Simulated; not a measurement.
Input file:

```yaml
crystal:
  periodic: [false, false, false]
  atoms:
    - { symbol: Si, position_ang: [0.5769, -0.3565, -0.4461] }
    - { symbol: H, position_ang: [0.4318, -1.8196, 0.7265] }
    - { symbol: H, position_ang: [-0.0574, -1.2929, -1.3467] }
    - { symbol: H, position_ang: [1.8261, -0.1791, 0.2612] }
    - { symbol: "N", position_ang: [0.6932, 0.988, -1.528] }
    - { symbol: H, position_ang: [-0.2079, -1.1398, 1.0273] }
    - { symbol: C, position_ang: [-0.9186, 0.0721, 1.0684] }
    - { symbol: H, position_ang: [0.0851, 1.1203, -2.3183] }
    - { symbol: H, position_ang: [1.2088, 1.828, -1.3253] }
    - { symbol: H, position_ang: [-0.6152, 0.1529, 2.1118] }
    - { symbol: H, position_ang: [-1.8602, -0.4678, 0.991] }
    - { symbol: H, position_ang: [-1.1627, 1.0946, 0.7782] }
magnetization:
  spin_polarized: true
basis:
  gaussian: { orbitals: def2-SVP }
hamiltonian:
  xc: b3lyp
relax:
  f_tol: 0.15
  max_steps: 25
  restrain:
    - { distance: [0, 6], at: 3.17, k: 30.0 }
    - { distance: [5, 1], at: 1.92, k: 30.0 }
    - { distance: [0, 1], at: 1.42, k: 30.0 }
    - { distance: [5, 6], at: 1.07, k: 30.0 }
```

Launched with:

```bash
$ dft run input.yaml --threads 2 --pin off --max-ram 3072MiB --backend cpu --events-out ev --progress --plain --runs-dir out
```

Hardware: 2 threads of AMD EPYC 9R14 (Zen 4), with other jobs on the host.

Problem. Roughly how long does this run take, and how much memory?

Solution. 39 s, with a peak of 0.25 GiB, for 23 ionic steps.
